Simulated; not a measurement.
**Predicting a hybrid from its neighbours: C3H8O2 (2-methoxyethanol)**

C3H8O2 has 13 atoms, charge 0, and is taken as a singlet. As SMILES, `COCCO`. The shape is that of a PBE0-D4/def2-TZVP optimisation. This is a higher conformer, about 14 kJ/mol above the lowest found by a separate search.

The vertical ionisation energy (to the doublet cation) y, in eV, basis def2-SVP; a is the functional's share of exact exchange. Programs: an electronic-structure code.

| functional | program | a | y (eV) |
| --- | --- | --- | --- |
| revPBE | unnamed code | 0 | 9.06 |
| r2SCAN | unnamed code | 0 | 9.36 |
| B3LYP | unnamed code | 0.2 | ? |
| PBE0 | unnamed code | 0.25 | 9.73 |
| BHLYP | unnamed code | 0.5 | 9.94 |

Task: Fit y = c + s·a to the known rows and predict B3LYP.

Result: 
1. Means of the 4 rows: a = 0.1875, y = 9.523.
2. Σ(Δa)² = 0.17188, Σ(Δa·Δy) = 0.26062, so the slope is 0.26062/0.17188 = 1.5163.
3. Intercept: 9.523 − (1.5163) × 0.1875 = 9.239. The largest residual of the fit is 0.18.
4. B3LYP: 9.239 + (1.5163) × 0.2 = 9.54 eV.

The run gave 9.66 eV, so the prediction is off by -0.12 eV, within the scatter of the fit. The rows mix families of semi-local functionals, which the line can't see.

Run times: 10 timed runs behind this (inputs of 13 atoms) took 11 to 56 s of wall time each (median 22 s), on one thread of AMD EPYC 7R43 (Zen 3). Launch command of the longest: `dft run in.yaml --threads 1 --pin off --max-ram 3480MiB --events-out events.jsonl --progress --plain --runs-dir runs`. The hosts were shared, so the times are rough. The program was a development build.
